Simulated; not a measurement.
The input, for the program:

```yaml
crystal:
  periodic: [false, false, false]
  atoms:
    - {symbol: Ge, position_ang: [0.000000, 0.000000, 0.000000]}
    - {symbol: F, position_ang: [0.000000, 0.000000, 1.479000]}
basis:
  gaussian: {orbitals: def2-SVP}
total_charge: 1
magnetization: {spin_polarized: false}
hamiltonian: {xc: {name: PBE0}}
correlation: {method: ccsdt_q_b, electrons: outside_noble_gas}
output: {forces: true}
```

```sh
$ dft run in.yaml --threads 1 --pin off --events-out ev --progress --plain --max-ram 2393MiB
```

Output:

```
717 factors; integrals over basis functions are off by at most 1.0e-7 eV
mean field evaluation 1: about -59193.6338 eV, gradient 9.0e1 eV
mean field evaluation 2: about -59193.7074 eV, gradient 8.9e1 eV
mean field evaluation 4: about -59206.6136 eV, gradient 9.3e0 eV
mean field evaluation 8: about -59206.9275 eV, gradient 1.5e-1 eV
mean field evaluation 16: about -59206.9276 eV, gradient 1.4e-7 eV
mean field evaluation 32: about -59096.2895 eV, gradient 8.4e1 eV
mean field -59206.92759392 eV, -2175.8144571798 hartree, gradient 3.4e-7 eV, S^2 0.000000; 0 other end points of the search recorded, 0 dependent functions left out
15 core orbitals not correlated: weight in the atoms' cores, before any rotation towards them, 0.736 or more for the frozen orbitals, at most 0.259 for the correlated occupied ones
reference -59161.51699914 eV, -2174.1456486018 hartree; 5, 5 occupied and 26, 26 virtual orbitals, 717 factors
second order -6.85921389 eV of doubles, -0.20335063 eV of singles
cycle   1  -6.73577696 eV  change    3.2e-1 eV  update   1.1e-1
cycle   2  -7.07786545 eV  change   -3.4e-1 eV  update   7.6e-2
cycle   3  -7.24737554 eV  change   -1.7e-1 eV  update   1.6e-2
cycle   4  -7.24285320 eV  change    4.5e-3 eV  update   6.5e-3
cycle   5  -7.23163198 eV  change    1.1e-2 eV  update   3.0e-3
cycle   6  -7.23227683 eV  change   -6.4e-4 eV  update   7.1e-4
cycle   7  -7.23292945 eV  change   -6.5e-4 eV  update   2.7e-4
cycle   8  -7.23279824 eV  change    1.3e-4 eV  update   1.2e-4
cycle   9  -7.23275826 eV  change    4.0e-5 eV  update   4.3e-5
cycle  10  -7.23280127 eV  change   -4.3e-5 eV  update   1.3e-5
cycle  11  -7.23278585 eV  change    1.5e-5 eV  update   6.1e-6
cycle  12  -7.23278545 eV  change    3.9e-7 eV  update   1.9e-6
cycle  13  -7.23278523 eV  change    2.2e-7 eV  update   6.4e-7
perturbative correction -0.01835465 eV, -0.0006745209 hartree
the calculation of the forces begins
Total energy: -59168.76813902 eV, -2174.4121230775 hartree
Atom 0 at     0.000000     0.000000     0.000000 Å, force     0.000000    -0.000000   -14.340369 eV/Å
Atom 1 at     0.000000     0.000000     1.479000 Å, force     0.000000     0.000000    14.340369 eV/Å
Dipole moment:     0.000000     0.000000    -0.380982 e Å
```

Forces (eV/Å):
```
Ge    0.000   0.000 -14.340
F     0.000   0.000  14.340
```

Ran on 1 thread of Intel Xeon Platinum 8259CL, shared host: 43 s wall, 0.45 GiB peak host memory.
